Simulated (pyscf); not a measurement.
Routes from `[OH][GaH2]` + `[H][H]`

Candidate steps break at most two bonds and form at most two, but the saddle found can join other ends than its candidate, as in row 4, which came from a search for H exchange between GaH₃ and H₂O. Each was searched with GFN2-xTB (tblite) first. Single points on ωB97X-D3(BJ)/def2-SVP structures (PySCF, gas phase). Energies: ωB97M-D3(BJ)/def2-TZVP, eV, from the separated reactants, singlet surface; ΔG‡ with ideal gas, 1 atm, RRHO with modes under 100 cm⁻¹ raised to 100, one conformer, R ln 2 for chiral ones without a mode under 150 cm⁻¹.

| products | type | ΔE‡ | ΔE | ΔG‡ 298 K | ΔG‡ 900 K | ν‡ (cm⁻¹) |
|---|---|---|---|---|---|---|
| GaH₃ + H₂O | four-centre exchange (Ga–O, H–H broken, Ga–H, H–O formed) | 0.96 | +0.53 | 1.36 | 2.13 | 1306i |
| HO–GaH₂ + H₂ | four-centre exchange (Ga–H, H–H broken, Ga–H, H–H formed) | 1.58 | 0.00 | 1.94 | 2.69 | 1597i |
| HO–GaH₂ + H₂ | four-centre exchange (H–O, H–H broken, H–O, H–H formed) | 2.83 | 0.00 | 3.05 | 3.73 | 2340i |
| GaH₃ + H₂O | multi-bond step (Ga–O, H–H, H–O broken, Ga–H, H–O, H–O formed) | 4.57 | +0.53 | 4.77 | 5.47 | 1898i |

Row 1: On the product side the descent ends in an adduct with a Ga–O contact, 0.69 eV under the separated species and 1.06 eV under the saddle at ωB97X-D3(BJ)/def2-TZVP. Row 4: On the product side the descent ends in an adduct with a Ga–O contact, 0.69 eV under the separated species and 4.79 eV under the saddle at ωB97X-D3(BJ)/def2-TZVP. 

Plain bond fissions and candidates not yet searched are not listed, and one of them may be faster. Each barrier is that of the saddle found; lower ones may exist. Elements up to Kr have no core potential and no relativistic terms here.
